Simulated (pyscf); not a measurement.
Structures and frequencies: ωB97X-D3(BJ)/def2-SVP in PySCF.

Question: Estimate by transition-state theory the rate constant of H₃Si–PH–SiH₃ + H atom (H•) -> silane (SiH₄) + H₃Si–PH• (doublet surface; P–Si broken, H–Si formed) at 1200 K, with ωB97M-D3(BJ)/def2-TZVP energies (ideal gas, 1 atm, RRHO with modes under 100 cm⁻¹ raised to 100, one conformer, attack at one of the two equivalent Si atoms, R ln 2 for chiral ones without a mode under 150 cm⁻¹; no tunnelling).

Answer: The electronic barrier is 4.8 kcal/mol and the thermal terms add +27.8, so ΔG‡ = 32.6 kcal/mol. With k_BT/h = 2.50e+13 s⁻¹ and RT = 2.385 kcal/mol, and a volume of 1.64e-19 cm³ per molecule at 1 atm, k = 4.7e-12 cm³ molecule⁻¹ s⁻¹ for attack at one Si; the two equivalent Si atoms together give twice this. Wigner's tunnelling factor for 613i cm⁻¹ would be 1.02. A shift of 1 kcal/mol in the barrier changes k by a factor 1.5. One saddle was located; it need not be the lowest between these sides. The angle at the attacked Si is 177°.
